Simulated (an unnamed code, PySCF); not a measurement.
Stretching the Na1–Na2 bond in Na2 (multiplicity 1 held). Energies count from the point at 3.056 Å.


Restricted levels (R-, RO-) in cc, def2 and unpolarised 6-31G sets keep to the state of the molecule at rest. Unrestricted levels (U-) break spin symmetry where that is lower. Levels need not reach the same state.

Rows in 3-21G carry no dispersion term and start afresh at each structure.

The values were computed with the unnamed code (Gaussian basis) for Hartree–Fock, density functionals and correlated methods; PySCF for 3-21G rows. Values without a source in brackets are computed.

One of these levels gives 56.35 kcal/mol for the energy at R = 12.222 Å. Which one is it?
(A) U-B3LYP/def2-TZVPP
(B) R-wB97X-V/def2-TZVPP
(C) R-PBE/def2-TZVPP
(D) R-HF/3-21G

B, R-wB97X-V/def2-TZVPP. The others give 49.63 (R-HF/3-21G), 27.77 (R-PBE/def2-TZVPP), 17.03 (U-B3LYP/def2-TZVPP)

Doubts at one or more of the structures used: a restricted determinant that unrestricted orbitals would lower (R-HF/3-21G, R-PBE/def2-TZVPP, R-wB97X-V/def2-TZVPP); a spin-contaminated determinant (U-B3LYP/def2-TZVPP).

The unnamed code is a program for electronic structure.
